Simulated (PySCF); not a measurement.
PySCF input:

```python
from pyscf import gto, scf, dft

mol = gto.M(
    atom='''
    N    -0.00356243    0.11201664    0.09548205
    H     0.80776927   -0.37468272   -0.32489897
    H    -0.78283228   -0.40943375   -0.34347535
    ''',
    basis='def2-tzvpd',
    charge=-1,
    spin=0,
    verbose=4,
)

mf = dft.RKS(mol, xc='tpss').density_fit(auxbasis='def2-universal-jkfit')
mf.grids.level = 3
mf.conv_tol = 1e-9
mf.max_cycle = 100
mf.max_memory = 1500
mf.kernel()
if not mf.converged:
    mf = mf.newton()
    mf.kernel(mf.make_rdm1())
mf.analyze()
```

Problem. What final total energy does it print?

Solution. -55.92564 Eh (TPSS/def2-TZVPD).
